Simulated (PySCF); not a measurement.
## Complexes of bromide

Gas-phase complexes of bromide (charge -1), each in one structure from a short search with a few starts, optimised by PBE0-D3(BJ)/def2-TZVPD; other ways of binding may lie lower. Energies in kcal/mol, wB97M-D3(BJ)/def2-TZVPD, counterpoise-corrected (PySCF): interaction is complex less parts frozen as they stand in it, binding adds what it costs to deform them. Contacts are written partner···bromide; electrostatic, Pauli and orbital are terms of the uncorrected same energy, whose rest is dispersion or correlation.

1 other partner is left out, for which the search missed the form known or expected to bind best.

Frequency runs check only 2 of the 6 structures; these show no clear imaginary mode. 1 further partner within 0.25 kcal/mol of a listed one is not ranked.

(1) Order these partners of bromide by binding energy, strongest first: hydrogen sulfide, chlorine, carbon dioxide, sulfur difluoride, fluoromethane, PH2F.

Answers

(1) chlorine (-18.8), sulfur difluoride (-16.9), PH2F (-15.6), hydrogen sulfide (-9.6), fluoromethane (-8.3), carbon dioxide (-5.8).
```
          partner  contact  distance (Å)  binding  interaction  electrostatic  Pauli  orbital
         chlorine  Cl···Br          2.43    -18.8        -34.7          -58.4  101.1    -76.7
sulfur difluoride   S···Br          2.60    -16.9        -24.2          -52.2   72.6    -43.7
             PH2F   P···Br          2.80    -15.6        -18.4          -36.2   45.3    -26.3
 hydrogen sulfide   H···Br          2.20     -9.6        -10.9          -17.5   22.1    -14.7
    fluoromethane   C···Br          3.42     -8.3         -8.4          -10.1    5.7     -3.2
   carbon dioxide   C···Br          3.13     -5.8         -7.2          -12.3   10.3     -4.3
```

Cost: 9 timed runs behind this (inputs of 3 to 6 atoms) took 6.2 s to 3.4 min of wall time each (median 33 s), on one thread of various AMD EPYC, Arm Neoverse and Intel Xeon processors. The hosts were shared with other jobs, which can slow a run.
